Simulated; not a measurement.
Program: an electronic-structure code.

The input (input.yaml):

```yaml
crystal:
  periodic: [false, false, false]
  atoms:
    - { symbol: C, position_ang: [0.060244, 0.283901, -3.773174] }
    - { symbol: "N", position_ang: [0.371192, -0.045312, -2.674956] }
    - { symbol: H, position_ang: [-0.223921, 0.583631, -4.778462] }
    - { symbol: C, position_ang: [0.659021, -0.332655, 0.751959] }
    - { symbol: C, position_ang: [-0.095715, 0.738428, 1.516214] }
    - { symbol: C, position_ang: [-0.629631, -0.680574, 1.472381] }
    - { symbol: H, position_ang: [0.6421, -0.293057, -0.341524] }
    - { symbol: H, position_ang: [1.595669, -0.698262, 1.178709] }
    - { symbol: H, position_ang: [-0.622654, 1.503244, 0.941619] }
    - { symbol: H, position_ang: [0.328215, 1.098141, 2.456354] }
    - { symbol: H, position_ang: [-0.566592, -1.280629, 2.382847] }
    - { symbol: H, position_ang: [-1.517927, -0.876658, 0.868032] }
magnetization:
  spin_polarized: true
basis:
  gaussian: { orbitals: STO-3G }
hamiltonian:
  xc: pbe0
md:
  timestep: 0.25
  n_steps: 25
  ensemble: nve
  temperature: 1000.0
  initial_velocities: maxwell_boltzmann
  seed: 144051
  friction: 0.01
  masses: [{ species: H, mass: 2.014 }]
```

Launched with:

```bash
$ dft run input.yaml --threads 1 --pin off --max-ram 2048MiB --backend cpu --events-out ev --progress --plain --runs-dir out
```

Q: What does the program answer?

A: The input was rejected before any iteration.

```
Error: invalid value for `md.friction`: only applies to ensemble: nvt_langevin or npt_langevin — drop it or switch ensemble
```

Run time: the PBE0/STO-3G dynamics run behind this (12 atoms in its input) lasted 0.05 s of wall time on one thread of Intel Xeon Platinum 8259CL (Skylake/Cascade Lake). The host was shared with other jobs. The program was a development build.
